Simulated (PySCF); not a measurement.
Spectra and structures to be paired. Computed with TDDFT B3LYP/def2-SVPD, vertical, gas phase, core orbitals frozen in the response in PySCF. Geometries: GFN2-xTB; one conformer of each isolated species. Triplets are in the Tamm–Dancoff approximation.

A. `N#C[SiH2]C1(F)C(F)=C1F`
B. `CPCCC(F)(F)F`
C. `O=C=CCCF`
D. `CCC#N`
E. `CSC/P=C\[SiH3]`

Lowest singlet levels (six at most, fewer where fewer were computed) with oscillator strengths:

1. 159 nm (f 0.000); 154 nm (f 0.018); 153 nm (f 0.001); 146 nm (f 0.017); 145 nm (f 0.005); 139 nm (f 0.004); T1 6.54 eV
2. 406 nm (f 0.001); 301 nm (f 0.002); 250 nm (f 0.155); 238 nm (f 0.007); 221 nm (f 0.010); 208 nm (f 0.007); T1 2.67 eV
3. 202 nm (f 0.033); 196 nm (f 0.090); 171 nm (f 0.086); 167 nm (f 0.035); 164 nm (f 0.020); 162 nm (f 0.065); T1 5.30 eV
4. 339 nm (f 0.000); 206 nm (f 0.018); 185 nm (f 0.043); 178 nm (f 0.037); 173 nm (f 0.005); 169 nm (f 0.018); T1 3.29 eV
5. 198 nm (f 0.004); 194 nm (f 0.002); 184 nm (f 0.061); 175 nm (f 0.000); 171 nm (f 0.000); 170 nm (f 0.009); T1 5.17 eV

Question: Match each spectrum to its molecule.

Answer: 1 = D, 2 = E, 3 = B, 4 = C, 5 = A.
- A: S1 at 6.26 eV, HOMO→LUMO (95%); Löwdin shares by element: HOMO carbon 60% or more, fluorine 10% or more (atoms not listed hold the other 29%); LUMO silicon 26%, carbon 24% or more, nitrogen 23%, hydrogen 6% or more (atoms not listed hold the other 21%); HOMO -8.39 and LUMO -1.27 eV; point group Cs, 2 of its 6 listed states under f = 0.0005.
- B: S1 at 6.13 eV, HOMO→LUMO (98%); Löwdin shares by element: HOMO phosphorus 63%, carbon 22% or more, hydrogen 7% or more; LUMO phosphorus 26%, carbon 25% or more, hydrogen 13% or more (atoms not listed hold the other 36%); HOMO -7.01 and LUMO -0.04 eV.
- C: S1 at 3.65 eV, HOMO→LUMO (99%); Löwdin shares by element: HOMO carbon 66% or more, oxygen 23%; LUMO carbon 58% or more, oxygen 32%; HOMO -6.73 and LUMO -1.37 eV.
- D: S1 at 7.80 eV, HOMO→LUMO (55%), HOMO-1→LUMO+1 (17%), HOMO→LUMO+2 (16%); Löwdin shares by element: HOMO (one of a set within 0.03 eV) nitrogen 45%, carbon 44% or more, hydrogen 4% or more; LUMO carbon 55%, hydrogen 9% or more (atoms not listed hold the other 36%); HOMO -9.18 and LUMO -0.05 eV; point group Cs, 1 of its 6 listed states under f = 0.0005.
- E: S1 at 3.05 eV, HOMO→LUMO (99%); Löwdin shares by element: HOMO sulfur 60%, carbon 16% or more, phosphorus 11%; LUMO phosphorus 41%, carbon 38% or more, silicon 6%; HOMO -6.22 and LUMO -2.24 eV.
A and B have S1 within 0.14 eV of each other; their strongest listed levels stand at 6.73 eV (f 0.061) and 6.32 eV (f 0.090).

Run times: 5 timed runs behind this (TDDFT B3LYP/def2-SVPD; inputs of 9 to 16 atoms) took 6.3 s to 1.7 min of wall time each (median 62 s), on one thread of Arm Neoverse N1 (where recorded). Some hosts were shared with other jobs.
